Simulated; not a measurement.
Wavefunction ladder for C3H4O2 (`O=CCC=O`)

```xyz
9

O    -0.616   -1.889    0.389
C    -0.819   -0.735    0.644
C     0.210    0.344    0.420
C     0.582    0.425   -1.046
O     0.648    1.451   -1.656
H    -1.801   -0.400    1.037
H     1.118    0.039    0.955
H    -0.114    1.322    0.775
H     0.792   -0.555   -1.519
```

Total charge 0; spin multiplicity 1. Geometry: relaxed with PBE0-D4/def2-TZVP. It is one conformer, not always the lowest. Frozen core, restricted reference, the Gaussian-basis code of the program. CBS rows extrapolate triple and quadruple zeta; past MP2 they add the triple-zeta difference.

```csv
basis,HF (Eh),MP2 corr.
def2-SVP,-265.42787,-0.75393
def2-TZVPP,-265.74354,-0.93485
def2-QZVPP,-265.75560,-1.00262
```

(1) Estimate the CCSD correlation energy and the (T) correction in each basis where they were run (hartree).

Results:

(1) 
```json
{"basis": "def2-SVP", "CCSD corr.": "-0.78581", "(T)": "-0.02592"}
{"basis": "def2-TZVPP", "CCSD corr.": "-0.95512", "(T)": "-0.04178"}
{"basis": "CBS(def2)", "CCSD corr.": "-1.07308", "(T)": "as TZ"}
```

Wall-clock times of runs on this molecule (9 atoms): PBE0-D4/def2-SVP single point, 1.6 s; PBE0-D4/def2-QZVPP single point, 12 s; MP2/def2-QZVPP single point, 42 s; PBE0-D4/def2-TZVP vibrational analysis, 5.7 min. They ran on 2 threads (processor not recorded). The program was a development build.
